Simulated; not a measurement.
Pulling on the O2–H6 bond in CH4O (SMILES CO) (multiplicity 1 held, fragments rigid). Energies count from the point at 0.962 Å.
Geometry at that point (charge 0, multiplicity 1):
```xyz
6

C     -0.6298     0.1547     0.1504
O      0.6788    -0.2477    -0.2292
H     -0.7986     0.0500     1.2280
H     -1.3246    -0.5022    -0.3709
H     -0.8462     1.1881    -0.1429
H      1.3172     0.3169     0.2173
```

Unrestricted levels (U-) break spin symmetry where that is lower. Active spaces are followed from a long bond inwards. Levels need not reach the same state.

Cores are frozen in the correlated methods.

The values were computed with Gaussian orbitals.

Energies in eV.

```csv
R (Å),U-SCS-MP2/cc-pVDZ,U-CCSD(T)/cc-pVDZ,"FIC-NEVPT4(SD) on CASSCF(4,3)/cc-pVDZ","FIC-MRCISD+Q on CASSCF(4,3)/cc-pVDZ"
0.770,1.64,1.64,1.64,1.63
0.866,0.33,0.33,0.33,0.32
0.962,0.00,0.00,0.00,0.00
1.058,0.18,0.18,0.18,0.18
1.155,0.62,0.61,0.61,0.61
1.299,1.45,1.41,1.41,1.42
1.443,3.01,2.22,2.20,2.21
1.684,4.16,3.32,3.24,3.24
1.924,4.49,4.06,3.89,3.87
2.213,4.60,4.42,4.27,4.25
2.598,4.63,4.52,4.46,4.44
3.079,4.65,4.54,4.53,4.51
```

Doubts at one or more of the structures used: a spin-contaminated determinant (U-SCS-MP2/cc-pVDZ, U-CCSD(T)/cc-pVDZ); T1 above 0.05 (U-CCSD(T)/cc-pVDZ); active orbitals that take no part (FIC-NEVPT4(SD) on CASSCF(4,3)/cc-pVDZ, FIC-MRCISD+Q on CASSCF(4,3)/cc-pVDZ).
